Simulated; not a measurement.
Input (B3LYP-D3(BJ)/def2-TZVP):

Input:
```yaml
crystal:
  periodic: [false, false, false]
  atoms:
    - {symbol: N, position_ang: [0.61841746, 0.03466011, -0.01099989]}
    - {symbol: N, position_ang: [-0.59220502, 0.00771756, -0.01399227]}
basis:
  gaussian:
    orbitals: def2-TZVP
hamiltonian:
  xc: b3lyp
  dispersion: d3bj
total_charge: -1
magnetization: {spin_polarized: true, initial_magnetization: 1}
relax: {f_tol: 0.002, max_steps: 150}
```

End of the output:

```
mean field: 0.13 GiB planned
mean field evaluation 1: about -2979.2596 eV, gradient 8.4e0 eV
mean field evaluation 2: about -2979.3688 eV, gradient 7.2e0 eV
mean field evaluation 4: about -2979.5776 eV, gradient 2.6e-1 eV
mean field evaluation 8: about -2979.5861 eV, gradient 1.1e-3 eV
mean field -2979.58611188 eV, -109.4977699755 hartree, gradient 2.5e-6 eV, S^2 0.753468; 0 other end points of the search recorded, 0 dependent functions left out
the calculation of the forces begins
reference -2979.58623246 eV, -109.4977744067 hartree; 8, 7 occupied and 54, 55 virtual orbitals, 310 factors
relax step   1: F+E_penalty+E_count = -2979.60657861 eV  Δ(F+E_penalty+E_count) = +0.000e0 eV  max|allowed force component| = 2.104e0 eV/Å  Δτ_max = 0.0000 Å  (29 SCF iters, accepted)
these checks for a lower state are left out or cut short: starts, cluster_reference, orbital_swaps, neighbouring_geometries, increment
integrals: 0.01 GiB planned
310 factors; their error is unknown
mean field: 0.13 GiB planned
mean field evaluation 16: about -2979.5956 eV, gradient 1.4e0 eV
mean field -2979.61227158 eV, -109.4987313268 hartree, gradient 1.2e-5 eV, S^2 0.753270; 0 other end points of the search recorded, 0 dependent functions left out
the calculation of the forces begins
reference -2979.61239276 eV, -109.4987357802 hartree; 8, 7 occupied and 54, 55 virtual orbitals, 310 factors
relax step   2: F+E_penalty+E_count = -2979.63274092 eV  Δ(F+E_penalty+E_count) = -2.616e-2 eV  max|allowed force component| = 3.738e-1 eV/Å  Δτ_max = 0.0104 Å  (32 SCF iters, accepted)
these checks for a lower state are left out or cut short: starts, cluster_reference, orbital_swaps, neighbouring_geometries, increment
integrals: 0.01 GiB planned
310 factors; their error is unknown
mean field: 0.13 GiB planned
mean field -2979.61304216 eV, -109.4987596453 hartree, gradient 8.2e-6 eV, S^2 0.753228; 0 other end points of the search recorded, 0 dependent functions left out
the calculation of the forces begins
reference -2979.61316349 eV, -109.4987641039 hartree; 8, 7 occupied and 54, 55 virtual orbitals, 310 factors
relax step   3: F+E_penalty+E_count = -2979.63351203 eV  Δ(F+E_penalty+E_count) = -7.711e-4 eV  max|allowed force component| = 2.337e-2 eV/Å  Δτ_max = 0.0022 Å  (33 SCF iters, accepted)
these checks for a lower state are left out or cut short: starts, cluster_reference, orbital_swaps, neighbouring_geometries, increment
integrals: 0.01 GiB planned
310 factors; their error is unknown
mean field: 0.13 GiB planned
mean field evaluation 32: about -2979.6049 eV, gradient 2.0e-1 eV
mean field -2979.61304516 eV, -109.4987597554 hartree, gradient 8.2e-6 eV, S^2 0.753231; 0 other end points of the search recorded, 0 dependent functions left out
the calculation of the forces begins
reference -2979.61316648 eV, -109.4987642138 hartree; 8, 7 occupied and 54, 55 virtual orbitals, 310 factors
relax step   4: F+E_penalty+E_count = -2979.63351499 eV  Δ(F+E_penalty+E_count) = -2.968e-6 eV  max|allowed force component| = 2.094e-4 eV/Å  Δτ_max = 0.0001 Å  (32 SCF iters, accepted)
integrals: 0.01 GiB planned
310 factors; their error is unknown
mean field: 0.13 GiB planned
mean field -2979.61304516 eV, -109.4987597554 hartree, gradient 1.2e-5 eV, S^2 0.753231; 1 other end points of the search recorded, 0 dependent functions left out
the calculation of the forces begins
reference -2979.61316648 eV, -109.4987642138 hartree; 8, 7 occupied and 54, 55 virtual orbitals, 310 factors
Total energy: -2979.63363631 eV, -109.4995164663 hartree
Atom 0 at     0.605978     0.034383    -0.011031 Å, force    -0.000210    -0.000005    -0.000001 eV/Å
Atom 1 at    -0.579766     0.007994    -0.013962 Å, force     0.000210     0.000005     0.000001 eV/Å
Dipole moment:     0.000000     0.000000    -0.000000 e Å
```
